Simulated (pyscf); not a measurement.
8 organic steps of one kind (four-centre exchange, closed-shell): reaction energy in eV, from the separated reactants or the lowest minimum found. Single points on ωB97X-D3(BJ)/def2-SVP structures (PySCF, gas phase). Functionals in def2-TZVP; the last column is ωB97M-D3(BJ)/def2-TZVP. Rows were drawn at random from the steps of this kind and element class whose saddle was verified and whose references are stable.

| step | PBE | r²SCAN | B3LYP-D3(BJ) | ωB97M-D3(BJ) |
|---|---|---|---|---|
| H₃C–CH(CH₃)–F + H₂ → H₃C–CH₂–CH₃ + HF | -0.69 | -0.64 | -0.69 | -0.74 |
| H₃C–CH₂–Be–CH₂–CH₃ + H₂ → HBe–CH₂–CH₃ + H₃C–CH₃ | -0.28 | -0.28 | -0.31 | -0.31 |
| H₃C–Sb(CH₃)–CH₃ + H₂S -> H₃C–Sb(CH₃)–SH + CH₄ | -0.94 | -0.96 | -0.96 | -0.88 |
| H₃C–Sb(CH₃)–CH₃ + H₂ -> H₃C–SbH–CH₃ + CH₄ | -0.51 | -0.48 | -0.48 | -0.50 |
| H₃C–Sb(CH₃)–CH₃ + NH₃ -> H₃C–Sb(CH₃)–NH₂ + CH₄ | -0.20 | -0.21 | -0.21 | -0.19 |
| H₃C–Bi(CH₃)–CH₃ + H₂ → H₃C–BiH–CH₃ + CH₄ | -0.54 | -0.51 | -0.51 | -0.55 |
| H₃C–TeH + H₂Se -> H₃C–Te–SeH + H₂ | -0.31 | -0.31 | -0.33 | -0.19 |
| H₃C–Bi(CH₃)–CH₃ + H₂O -> H₃C–Bi(CH₃)–OH + CH₄ | -0.51 | -0.52 | -0.49 | -0.43 |

Differences from the last column (eV): PBE: mean -0.02, median -0.01, mean size 0.05, lower in 5 of 8; r²SCAN: mean -0.01, median 0.00, mean size 0.06, lower in 4 of 8; B3LYP-D3(BJ): mean -0.02, median -0.01, mean size 0.05, lower in 4 of 8. PBE is closest for row 4 (0.01 eV apart) and farthest for row 7 (0.12 eV). PBE, r²SCAN and M06-2X carry no added dispersion term. The last column is a level with limits of its own. Elements up to Kr have no core potential and no relativistic terms here. Elements past Kr carry the def2 core potentials, without spin-orbit coupling.
